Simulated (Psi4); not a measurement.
# C2H6Si (SMILES CC[SiH]) at SVWN5/cc-pVDZ

Aim: the vertical singlet–triplet gap of C2H6Si at SVWN5/cc-pVDZ, from 2 runs. 

Program for the calculation: Psi4 1.11.

2 further runs of the same task are left out: 2 set aside as unsound or not needed.

## Step 1: Starting point

C2H6Si: 9 atoms, total charge 0, spin state singlet. SMILES: `CC[SiH]`. The coordinates come from a PBE0-D4/def2-TZVP relaxation. This is one conformer, not always the lowest.

Bond lengths: C1–C2 1.523 Å, C2–Si3 1.891 Å, C1–H4 1.094 Å, C1–H5 1.093 Å, C1–H6 1.092 Å, C2–H7 1.095 Å, C2–H8 1.111 Å, Si3–H9 1.532 Å. Some angles: C1–C2–Si3 121.0°, C1–C2–H7 111.7°, C1–C2–H8 109.8°, Si3–C2–H7 110.3°, Si3–C2–H8 97.9°, C2–C1–H4 112.0°, C2–C1–H5 111.1°, C2–C1–H6 111.0°, C2–Si3–H9 94.7°, H7–C2–H8 104.1°.

## Step 2: A single-point energy at SVWN5/cc-pVDZ

calc.in

```
memory 2.2 GB

molecule molecule1 {
  0 1
  C     -1.12174143     0.93654827    -1.06334889
  C      0.80011004    -1.06542759    -0.30027748
  Si     2.78753501    -0.67784476     2.64315993
  H     -2.28448991     0.32711159    -2.66016747
  H     -0.18519316     2.68908028    -1.62610933
  H     -2.37803136     1.39140535     0.50928119
  H      1.98610216    -1.63423515    -1.89785195
  H     -0.19464179    -2.83024282     0.25208947
  H      0.75796915     0.77592155     4.11072124
  units au
  symmetry c1
}

set basis cc-pVDZ
set reference rks
set puream true
set e_convergence 1e-09
set d_convergence 1e-08
set scf_type pk
set dft_radial_points 99
set dft_spherical_points 590

e, wfn = energy('scf', dft_functional={"name": "SVWN5", "x_functionals": {"LDA_X": {}}, "c_functionals": {"LDA_C_VWN": {}}}, return_wfn=True)
oeprop(wfn, 'LOWDIN_CHARGES', 'DIPOLE', 'WIBERG_LOWDIN_INDICES')
```

Started as:

```
$ psi4 -n 1 calc.in calc.out
```

calc.out:

```text
[...]
  Running in c1 symmetry.
[...]
  Nuclear repulsion =   95.800476543848518
[...]
  Multiplicity = 1
[...]
  Nalpha       = 16
  Nbeta        = 16
[...]
    Number of basis functions: 76
[...]
   @RKS iter   1:  -366.79625827585369    4.62338e-02   1.24994e-02 DIIS/ADIIS
[...]
   @RKS iter  13:  -367.30649889151300   -6.25278e-12   3.95500e-09 DIIS
[...]
    Orbital Energies [Eh]
    ---------------------
    Doubly Occupied:
       1A    -65.130417     2A     -9.778916     3A     -9.776612
       4A     -5.025489     5A     -3.474410     6A     -3.464798
       7A     -3.461229     8A     -0.688122     9A     -0.562627
      10A     -0.435861    11A     -0.399016    12A     -0.362163
      13A     -0.337704    14A     -0.309291    15A     -0.258699
      16A     -0.188618
[...]
  @RKS Final Energy:  -367.30649889151300
   => Energetics <=
    Nuclear Repulsion Energy =             95.8004765438485180
    One-Electron Energy =                -697.1297093570855168
    Two-Electron Energy =                 265.9885901590558319
    DFT Exchange-Correlation Energy =     -31.9658562373318311
    Empirical Dispersion Energy =           0.0000000000000000
    VV10 Nonlocal Energy =                  0.0000000000000000
    Total Energy =                       -367.3064988915130016
[...]
 Multipole Moments:
 ------------------------------------------------------------------------------------
     Multipole            Electronic (a.u.)      Nuclear  (a.u.)        Total (a.u.)
 ------------------------------------------------------------------------------------
 L = 1.  Multiply by 2.5417464519 to convert [e a0] to [Debye]
 Dipole X            :          4.4313062           -4.8060404           -0.3747342
 Dipole Y            :         -1.3742496            1.3678035           -0.0064462
 Dipole Z            :          3.1090764           -3.5177048           -0.4086284
 Magnitude           :                                                    0.5544767
[...]
```

It took 13 s on 1 thread of Intel Xeon Platinum 8488C (Sapphire Rapids), shared host; peak memory 0.67 GiB.

## Step 3: The triplet

c2h6si.dat

```
memory 2.2 GB

molecule {
  0 3
  C     -1.12174143     0.93654827    -1.06334889
  C      0.80011004    -1.06542759    -0.30027748
  Si     2.78753501    -0.67784476     2.64315993
  H     -2.28448991     0.32711159    -2.66016747
  H     -0.18519316     2.68908028    -1.62610933
  H     -2.37803136     1.39140535     0.50928119
  H      1.98610216    -1.63423515    -1.89785195
  H     -0.19464179    -2.83024282     0.25208947
  H      0.75796915     0.77592155     4.11072124
  units au
  symmetry c1
}

set basis cc-pVDZ
set reference uks
set puream true
set e_convergence 1e-09
set d_convergence 1e-08
set scf_type pk
set dft_radial_points 99
set dft_spherical_points 590
set maxiter 100

e_tot, wfn = energy('scf', dft_functional={"name": "SVWN5", "x_functionals": {"LDA_X": {}}, "c_functionals": {"LDA_C_VWN": {}}}, return_wfn=True)
print_variables()
```

Started as:

```
$ psi4 c2h6si.dat c2h6si.out -n 1
```

c2h6si.out:

```text
[...]
  Running in c1 symmetry.
[...]
  Nuclear repulsion =   95.800476543848518
[...]
  Multiplicity = 3
[...]
  Nalpha       = 17
  Nbeta        = 15
[...]
    Number of basis functions: 76
[...]
   @UKS iter   1:  -366.73720096689834    1.05291e-01   1.25575e-02 ADIIS/DIIS
[...]
   @UKS iter  14:  -367.25877178014696   -1.19371e-12   2.84770e-09 DIIS
[...]
   @S^2 Observed:                2.001817726E+00
[...]
    Orbital Energies [Eh]
    ---------------------
    Alpha Occupied:
       1A    -65.134232     2A     -9.789848     3A     -9.783843
       4A     -5.032016     5A     -3.475474     6A     -3.474241
       7A     -3.471831     8A     -0.693865     9A     -0.567643
      10A     -0.447725    11A     -0.401399    12A     -0.373271
      13A     -0.344290    14A     -0.311613    15A     -0.270202
      16A     -0.230188    17A     -0.142009
    Alpha Virtual:
      18A     -0.009597    19A      0.038044    20A      0.059108
      21A      0.081713    22A      0.086229    23A      0.113886
      24A      0.119605    25A      0.161864    26A      0.237236
[...]
  @UKS Final Energy:  -367.25877178014696
   => Energetics <=
    Nuclear Repulsion Energy =             95.8004765438485180
    One-Electron Energy =                -696.9503767435256805
    Two-Electron Energy =                 265.8511638222986448
    DFT Exchange-Correlation Energy =     -31.9600354027684190
    Empirical Dispersion Energy =           0.0000000000000000
    VV10 Nonlocal Energy =                  0.0000000000000000
    Total Energy =                       -367.2587717801469580
[...]
 Multipole Moments:
 ------------------------------------------------------------------------------------
     Multipole            Electronic (a.u.)      Nuclear  (a.u.)        Total (a.u.)
 ------------------------------------------------------------------------------------
 L = 1.  Multiply by 2.5417464519 to convert [e a0] to [Debye]
 Dipole X            :          4.6111265           -4.8060404           -0.1949139
 Dipole Y            :         -1.5178050            1.3678035           -0.1500015
 Dipole Z            :          3.1118078           -3.5177048           -0.4058970
 Magnitude           :                                                    0.4745991
[...]
```

Run time: 22 s. Hardware: 1 thread of Intel Xeon Platinum 8488C (Sapphire Rapids), shared host; peak memory 0.67 GiB.

## Step 4: Outcome

At SVWN5/cc-pVDZ:

| quantity | value |
| --- | --- |
| singlet: total energy | -367.30650 Eh |
| singlet: dipole moment | 1.41 D |
| singlet: HOMO energy | -5.13 eV |
| singlet: LUMO energy | -3.44 eV |
| singlet: HOMO–LUMO gap | 1.69 eV |
| triplet: total energy | -367.25877 Eh |
| triplet: dipole moment | 1.21 D |
| triplet: HOMO energy (highest over α and β) | -3.86 eV |
| triplet: ⟨S²⟩ | 2.002 |
| vertical energy of the triplet above the singlet | 1.299 eV |

In words: At this shape the triplet lies 1.30 eV (30 kcal/mol) above the singlet.
